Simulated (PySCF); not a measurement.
# CH3O (hydroxymethyl radical) at UB2PLYP/STO-3G

Aim: the energy change on altering one bond length of CH3O (hydroxymethyl radical) at UB2PLYP/STO-3G, from 2 runs. The job is set up through a Python script.

Program for the calculation: PySCF 2.14.0.

8 further runs of the same task are left out: 8 set aside as unsound or not needed.

## (1) The structure to begin with

CH3O has 5 atoms, charge 0, and is taken as a doublet. As SMILES, `[CH2]O`. Geometry: relaxed at PBE0-D4/def2-TZVP. This is one conformer, not always the lowest.

Bond lengths: C1–O2 1.357 Å, C1–H3 1.080 Å, C1–H4 1.084 Å, O2–H5 0.960 Å. Angles: C1–O2–H5 109.6°, O2–C1–H3 113.9°, O2–C1–H4 119.2°, H3–C1–H4 121.2°.

## (2) A single-point energy at UB2PLYP/STO-3G

File input.py:

```python
# [CH2]O
from pyscf import gto, dft, mp

molecule = gto.Mole()
molecule.atom = '''
C       -0.327200      -0.313600       0.020200
O        0.269400       0.900700       0.120200
H       -1.375200      -0.266500      -0.236200
H        0.274300      -1.179600      -0.230000
H        1.208500       0.785300       0.284400
'''
molecule.verbose = 3
molecule.basis = 'sto-3g'
molecule.max_memory = 1860
molecule.charge = 0
molecule.spin = 1
molecule.build()

calc0 = dft.UKS(molecule)
calc0.xc = '0.53*HF + 0.47*B88, 0.73*LYP'
calc0.conv_tol = 1e-10
calc0.grids.level = 5
calc0.kernel()
if not calc0.converged:
    calc0 = calc0.newton().run(calc0.mo_coeff, calc0.mo_occ)

pt = mp.MP2(calc0, frozen=2).run()
etot = calc0.e_tot + 0.27 * pt.e_corr
print('PT2 part  %.8f' % (0.27 * pt.e_corr))
print(f'total energy: {etot:.8f} hartree')
```

Command:

```sh
OMP_NUM_THREADS=1 python input.py
```

Standard output:

```text
WARN: HOMO -0.0294736018507933 >= LUMO -0.0294736018507932

converged SCF energy = -113.308593192112  <S^2> = 0.75381831  2S+1 = 2.0038147
E(UMP2) = -113.408327659237  E_corr = -0.0997344671250326
E(SCS-UMP2) = -113.415711673057  E_corr = -0.107118480945319
PT2 part  -0.02692831
total energy: -113.33552150 hartree
```

It took 3.3 s on 1 thread of Arm Neoverse V1, shared host; peak memory 0.18 GiB.

## (3) The distorted shape, same level

File run.py:

```python
from pyscf import gto, dft, mp

molecule = gto.Mole()
molecule.atom = '''
C     -1.182063    -1.740048    -0.056321
O      0.509092     1.702076     0.227145
H     -3.162496    -1.651042    -0.540847
H     -0.045393    -3.376551    -0.529131
H      2.283734     1.484002     0.537438
'''
molecule.unit = 'bohr'
molecule.spin = 1
molecule.verbose = 3
molecule.basis = 'sto-3g'
molecule.charge = 0
molecule.max_memory = 1860
molecule.build()

myscf = dft.UKS(molecule, xc='0.53*HF + 0.47*B88, 0.73*LYP')
myscf.conv_tol = 1e-10
myscf.grids.level = 5
myscf.kernel()
if not myscf.converged:
    myscf = myscf.newton().run(myscf.mo_coeff, myscf.mo_occ)

pt = mp.MP2(myscf, frozen=2).run()
etot = myscf.e_tot + 0.27 * pt.e_corr
print('PT2 part  %.8f' % (0.27 * pt.e_corr))
print('E(%s) = %.9f' % ('B2PLYP', etot))
```

Command:

```sh
OMP_NUM_THREADS=1 python run.py
```

Standard output:

```text
converged SCF energy = -113.153891121711  <S^2> = 0.79706702  2S+1 = 2.0465259
E(UMP2) = -113.297948679643  E_corr = -0.144057557931376
E(SCS-UMP2) = -113.316508098874  E_corr = -0.162616977162798
PT2 part  -0.03889554
E(B2PLYP) = -113.192786662
```

It took 4.8 s on 1 thread of Arm Neoverse V1, shared host; peak memory 0.18 GiB.

## (4) Outcome

Level: UB2PLYP/STO-3G, 2 core orbitals frozen.

| quantity | value |
| --- | --- |
| first shape: total energy | -113.33552 Eh |
| first shape: dipole moment (SCF part) | 1.39 D |
| first shape: HOMO energy (SCF part's orbitals) (highest over α and β) | -4.09 eV |
| first shape: LUMO energy (SCF part's orbitals) (lowest over α and β) | 5.40 eV |
| first shape: ⟨S²⟩ | 0.754 |
| distorted shape: total energy | -113.19279 Eh |
| distorted shape: dipole moment (SCF part) | 1.44 D |
| distorted shape: HOMO energy (SCF part's orbitals) (highest over α and β) | -6.10 eV |
| distorted shape: LUMO energy (SCF part's orbitals) (lowest over α and β) | 2.94 eV |
| distorted shape: ⟨S²⟩ | 0.797 |
| energy change with the C1–O2 bond stretched from 1.357 to 2.035 Å | 3.884 eV |

With the C1–O2 bond stretched from 1.357 to 2.035 Å the energy rises by 3.88 eV (375 kJ/mol). The first shape isn't relaxed at this level, so the change isn't measured from a minimum. The minimal basis adds a large error of its own.
